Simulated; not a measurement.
PbCl₂ (Pnma, No. 62), relaxed (plane waves) with several semilocal functionals. Each gives its own volume and its own bulk modulus:

```tsv
level	V0 (Å³/atom)	bulk modulus B0 (GPa)	ln V0	ln B0
LDA	24.223	36.70	3.1873	3.6028
PBEsol	25.601	27.20	3.2426	3.3032
PBE	28.216	15.02	3.3399	2.7094
```

Problem. Fit a straight line to ln B0 against ln V0. What does it predict for r²SCAN, whose volume is 26.714 Å³/atom?

Solution. With x = ln V0 and y = ln B0: means 3.25660 and 3.20513; Σ(Δx Δy) = -0.07023, Σ(Δx²) = 0.01194, so the slope is -5.88. At x = 3.2852 the line gives y = 3.20513 + (-5.88) × (3.2852 − 3.25660) = 3.0370, or 20.84 GPa. The run with r²SCAN gives 26.01 GPa, +24.8 % from the line. The rows used scatter about it by up to 1.6 %, while the largest value lies 144 % above the smallest.

The program's density-functional and Hartree–Fock values are scalar-relativistic unless marked +SOC, with PAW data made under PBE.

The program is a code for electronic structure.
